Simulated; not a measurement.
in.yaml

```yaml
crystal:
  periodic: [false, false, false]
  atoms:
    - {symbol: Al, position_ang: [0.000000, 0.000000, 0.000000]}
    - {symbol: P, position_ang: [0.000000, 0.000000, 2.125600]}
basis:
  gaussian: {orbitals: cc-pVDZ}
total_charge: -1
magnetization: {spin_polarized: false, initial_magnetization: 1}
correlation: {method: ccsd_t, frozen_orbitals: {Al: 9}}
```

```sh
$ dft run in.yaml --threads 1 --pin off --events-out ev --progress --plain --max-ram 2393MiB
```

(1) One thing in this input was set wrong on purpose, beside settings that are merely unusual. What is the gravest fault, and what does the program do?

Results:

(1) Wrong frozen-orbital counts. How the run ends: refused.
```
Error: "frozen_orbitals" has no count for P
```

Time and hardware: the CCSD(T)/cc-pVDZ run behind this (2 atoms in its input) lasted 0.03 s of wall time on one thread of Arm Neoverse V1. The host was shared, so the time is rough. The program was a development build.
